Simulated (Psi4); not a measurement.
# C2F4 (tetrafluoroethylene): wB97X/6-31G(d) (spherical functions)

What is the vertical ionisation energy of C2F4 (tetrafluoroethylene) at wB97X/6-31G* (spherical functions)? 

The calculation is run with Psi4 1.11.

### Step 1. The structure to begin with

C2F4 has 6 atoms, charge 0, and is taken as a singlet. As SMILES, `FC(F)=C(F)F`. Geometry: relaxed at PBE0-D4/def2-TZVP.

Bond lengths: F1–C2 1.310 Å, C2–F3 1.310 Å, C2–C4 1.320 Å, C4–F5 1.310 Å, C4–F6 1.310 Å. Angles: F1–C2–F3 113.3°, F1–C2–C4 123.4°, F3–C2–C4 123.4°, C2–C4–F5 123.4°, C2–C4–F6 123.4°, F5–C4–F6 113.3°.

### Step 2. Energy and gradient at wB97X/6-31G(d) (spherical functions)

Input file c2f4.xyz:

```xyz
6
C2F4
F      1.169200    -1.134500    -0.708000
C      0.202500    -0.640200     0.025700
F     -0.337500    -1.520600     0.832300
C     -0.188400     0.618800    -0.041100
F      0.351500     1.499300    -0.847600
F     -1.155200     1.113100     0.692600
```

Input file run.py:

```python
import psi4

psi4.set_memory(1600000000)
psi4.set_num_threads(1)
psi4.set_output_file('output.dat', False)

with open('c2f4.xyz') as f:
    atoms = ''.join(f.readlines()[2:])
mol = psi4.geometry('0 1\n' + atoms + 'symmetry c1')

psi4.set_options({
    'basis': '6-31G*',
    'puream': True,
    'e_convergence': 1e-09,
    'd_convergence': 1e-08,
    'scf_type': 'pk',
    'dft_radial_points': 99,
    'dft_spherical_points': 590,
})

e_tot, wfn = psi4.gradient('wb97x', return_wfn=True)
psi4.oeprop(wfn, 'QUADRUPOLE', 'MAYER_INDICES', 'MULLIKEN_CHARGES')
print('gradient / Eh bohr^-1')
print(e_tot.np.round(6))
print(f'energy = {wfn.energy():.10f} Eh')
```

On the command line:

```console
$ python run.py
```

output.dat:

```text
[...]
  Running in c1 symmetry.
[...]
  Nuclear repulsion =  245.555220689731556
[...]
  Multiplicity = 1
[...]
  Nalpha       = 24
  Nbeta        = 24
[...]
    Number of basis functions: 84
[...]
   @RKS iter   1:  -475.33458233256857   -2.67156e-01   5.07233e-03 DIIS/ADIIS
[...]
   @RKS iter  10:  -475.39628606895752   -3.92220e-12   5.78372e-09 DIIS
[...]
    Orbital Energies [Eh]
    ---------------------
    Doubly Occupied:
       1A    -24.806636     2A    -24.806570     3A    -24.806561
       4A    -24.806538     5A    -10.448285     6A    -10.447455
       7A     -1.435738     8A     -1.420111     9A     -1.374693
      10A     -1.362887    11A     -0.930372    12A     -0.777324
      13A     -0.732307    14A     -0.723237    15A     -0.674564
      16A     -0.673577    17A     -0.624417    18A     -0.595408
      19A     -0.569654    20A     -0.563031    21A     -0.558186
      22A     -0.550231    23A     -0.537532    24A     -0.347560
[...]
  @RKS Final Energy:  -475.39628606895752
   => Energetics <=
    Nuclear Repulsion Energy =            245.5552206897315557
    One-Electron Energy =               -1147.1075153942078941
    Two-Electron Energy =                 464.3080123137270903
    DFT Exchange-Correlation Energy =     -38.1520036782082599
    Empirical Dispersion Energy =           0.0000000000000000
    VV10 Nonlocal Energy =                  0.0000000000000000
    Total Energy =                       -475.3962860689575223
[...]
  -Total Gradient:
     Atom            X                  Y                   Z
    ------   -----------------  -----------------  -----------------
       1       -0.007754970502     0.002583477938     0.006355429279
       2        0.002193917348    -0.006971899130     0.000350600808
       3        0.005103550102     0.005845654660    -0.006774803566
       4       -0.002125216209     0.006943244544    -0.000401968005
       5       -0.005125793315    -0.005853010919     0.006799798303
       6        0.007708609123    -0.002547449490    -0.006329147663
[...]
 Multipole Moments:
 ------------------------------------------------------------------------------------
     Multipole            Electronic (a.u.)      Nuclear  (a.u.)        Total (a.u.)
 ------------------------------------------------------------------------------------
 L = 1.  Multiply by 2.5417464519 to convert [e a0] to [Debye]
 Dipole X            :          0.0001242            0.0000453            0.0001694
 Dipole Y            :         -0.0000583           -0.0000226           -0.0000809
 Dipole Z            :         -0.0001004           -0.0000226           -0.0001231
 Magnitude           :                                                    0.0002245
 L = 2.  Multiply by 1.3450342976 to convert [e a0^2] to [Debye ang]
 Quadrupole XX       :       -118.3265193           96.0881129          -22.2384064
 Quadrupole XY       :         56.1151121          -55.7895882            0.3255239
[...]
  Mulliken Charges: (a.u.)
   Center  Symbol    Alpha    Beta     Spin     Total
       1     F     4.62739  4.62739  0.00000 -0.25478
       2     C     2.74519  2.74519  0.00000  0.50961
       3     F     4.62741  4.62741  0.00000 -0.25482
       4     C     2.74520  2.74520  0.00000  0.50960
       5     F     4.62739  4.62739  0.00000 -0.25479
       6     F     4.62742  4.62742  0.00000 -0.25483
   Total alpha = 24.00000, Total beta = 24.00000, Total charge = -0.00000
  Mayer Bond Indices:
[...]
```

Standard output:

```text
gradient / Eh bohr^-1
[[-0.007755  0.002583  0.006355]
 [ 0.002194 -0.006972  0.000351]
 [ 0.005104  0.005846 -0.006775]
 [-0.002125  0.006943 -0.000402]
 [-0.005126 -0.005853  0.0068  ]
 [ 0.007709 -0.002547 -0.006329]]
energy = -475.3962860690 Eh
```

It took 14 s on 1 thread of AMD EPYC 9R45 (Zen 5), shared host; peak memory 1 GiB.

### Step 3. The doublet cation at the same level

Input file c2f4.json:

```json
{
 "schema_name": "qcschema_input",
 "schema_version": 1,
 "molecule": {
  "schema_name": "qcschema_molecule",
  "schema_version": 2,
  "symbols": ["F", "C", "F", "C", "F", "F"],
  "geometry": [2.20946778, -2.14389429, -1.3379261, 0.38266954, -1.20980266, 0.04856596, -0.63778257, -2.87351755, 1.57281905, -0.3560244, 1.16936253, -0.07766774, 0.66423873, 2.83326638, -1.60173186, -2.18301162, 2.10345415, 1.30882431],
  "molecular_charge": 1,
  "molecular_multiplicity": 2,
  "fix_symmetry": "c1"
 },
 "driver": "gradient",
 "model": {
  "method": "wb97x",
  "basis": "6-31G*"
 },
 "keywords": {
  "reference": "uks",
  "puream": true,
  "e_convergence": 1e-09,
  "d_convergence": 1e-08,
  "scf_type": "pk",
  "dft_radial_points": 99,
  "dft_spherical_points": 590,
  "maxiter": 200
 }
}
```

On the command line:

```console
$ psi4 --qcschema c2f4.json -n 1 --memory 1600MB
```

stdout:

```text
[...]
  Running in c1 symmetry.
[...]
  Nuclear repulsion =  245.555220822946922
[...]
  Multiplicity = 2
[...]
  Nalpha       = 24
  Nbeta        = 23
[...]
    Number of basis functions: 84
[...]
   @UKS iter   1:  -474.92788939367881    1.39537e-01   6.00928e-03 DIIS/ADIIS
[...]
   @UKS iter  13:  -475.03176380190297   -6.25278e-13   3.60587e-09 DIIS
[...]
   @S^2 Observed:                7.516667194E-01
[...]
    Orbital Energies [Eh]
    ---------------------
    Alpha Occupied:
       1A    -25.113229     2A    -25.113163     3A    -25.113152
       4A    -25.113128     5A    -10.806022     6A    -10.805183
       7A     -1.737730     8A     -1.719029     9A     -1.672806
      10A     -1.659898    11A     -1.278920    12A     -1.069123
      13A     -1.029610    14A     -1.019879    15A     -0.987631
      16A     -0.964582    17A     -0.923581    18A     -0.880848
      19A     -0.863671    20A     -0.856867    21A     -0.845514
      22A     -0.842821    23A     -0.822895    24A     -0.681084
    Alpha Virtual:
      25A     -0.201913    26A     -0.138185    27A     -0.062070
[...]
  @UKS Final Energy:  -475.03176380190297
   => Energetics <=
    Nuclear Repulsion Energy =            245.5552208229469215
    One-Electron Energy =               -1132.7609283194051386
    Two-Electron Energy =                 450.0390444873290221
    DFT Exchange-Correlation Energy =     -37.8651007927737524
    Empirical Dispersion Energy =           0.0000000000000000
    VV10 Nonlocal Energy =                  0.0000000000000000
    Total Energy =                       -475.0317638019029687
[...]
 Multipole Moments:
 ------------------------------------------------------------------------------------
     Multipole            Electronic (a.u.)      Nuclear  (a.u.)        Total (a.u.)
 ------------------------------------------------------------------------------------
 L = 1.  Multiply by 2.5417464519 to convert [e a0] to [Debye]
 Dipole X            :          0.0001438            0.0000453            0.0001891
 Dipole Y            :         -0.0000648           -0.0000226           -0.0000875
 Dipole Z            :         -0.0001040           -0.0000226           -0.0001267
 Magnitude           :                                                    0.0002438
[...]
  -Total Gradient:
     Atom            X                  Y                   Z
    ------   -----------------  -----------------  -----------------
       1        0.032000415134    -0.026824625516    -0.020702219144
       2       -0.047666386269     0.153624980380    -0.008162834947
       3       -0.011878867815    -0.038096005612     0.024166722986
       4        0.047733490953    -0.153654238217     0.008115342661
       5        0.011852921687     0.038094022523    -0.024140581391
       6       -0.032041510812     0.026855884669     0.020723510259
[...]
```

The result, in JSON:

```text
{
 "driver": "gradient",
 "model": {
  "method": "wb97x",
  "basis": "6-31G*"
 },
 "success": true,
 "return_result": [0.03200041513364521, -0.026824625516169653, -0.02070221914390233, -0.04766638626920159, 0.15362498037959776, -0.008162834946928252, -0.011878867814561711, -0.03809600561197918, 0.02416672298605002, 0.04773349095288797, -0.1536542382171769, 0.008115342661391115, 0.01185292168699248, 0.03809402252313307, -0.024140581390803106, -0.03204151081187945, 0.02685588466887609, 0.02072351025917868],
 "properties": {
  "calcinfo_nbasis": 84,
  "calcinfo_nmo": 84,
  "calcinfo_nalpha": 24,
  "calcinfo_nbeta": 23,
  "calcinfo_natom": 6,
  "nuclear_repulsion_energy": 245.55522082294692,
  "return_energy": -475.03176380190297,
  "return_gradient": [0.03200041513364521, -0.026824625516169653, -0.02070221914390233, -0.04766638626920159, 0.15362498037959776, -0.008162834946928252, -0.011878867814561711, -0.03809600561197918, 0.02416672298605002, 0.04773349095288797, -0.1536542382171769, 0.008115342661391115, 0.01185292168699248, 0.03809402252313307, -0.024140581390803106, -0.03204151081187945, 0.02685588466887609, 0.02072351025917868],
  "scf_one_electron_energy": -1132.7609283194051,
  "scf_two_electron_energy": 450.039044487329,
  "scf_xc_energy": -37.86510079277375,
  "scf_dipole_moment": [0.00018910504572057854, -8.748772820565964e-05, -0.00012665683545315387],
  "scf_total_energy": -475.03176380190297,
  "scf_total_gradient": [0.03200041513364521, -0.026824625516169653, -0.02070221914390233, -0.04766638626920159, 0.15362498037959776, -0.008162834946928252, -0.011878867814561711, -0.03809600561197918, 0.02416672298605002, 0.04773349095288797, -0.1536542382171769, 0.008115342661391115, 0.01185292168699248, 0.03809402252313307, -0.024140581390803106, -0.03204151081187945, 0.02685588466887609, 0.02072351025917868],
  "scf_iterations": 13
 }
}
```

Run time: 20 s. Hardware: 1 thread of AMD EPYC 9R45 (Zen 5), shared host; peak memory 1 GiB.

### Step 4. Summary of results

At wB97X/6-31G* (spherical functions):

```
                                          quantity          value
                        singlet C2F4: total energy  -475.39629 Eh
                       singlet C2F4: dipole moment         0.00 D
                         singlet C2F4: HOMO energy       -9.46 eV
                         singlet C2F4: LUMO energy        3.66 eV
                       singlet C2F4: HOMO–LUMO gap       13.11 eV
            singlet C2F4: largest force on an atom     0.532 eV/Å
                      doublet cation: total energy  -475.03176 Eh
doublet cation: HOMO energy (highest over α and β)      -18.53 eV
 doublet cation: LUMO energy (lowest over α and β)      -10.35 eV
                              doublet cation: ⟨S²⟩          0.752
          doublet cation: largest force on an atom     8.284 eV/Å
vertical ionisation energy (to the doublet cation)       9.919 eV
```

**Reading.** Removing an electron at fixed nuclei costs 9.92 eV (229 kcal/mol). The largest force (singlet C2F4) is 0.53 eV/Å: the shape isn't a stationary point for this species at this level. The negative HOMO energy of the first species, 9.46 eV, lies 0.46 eV below that difference.
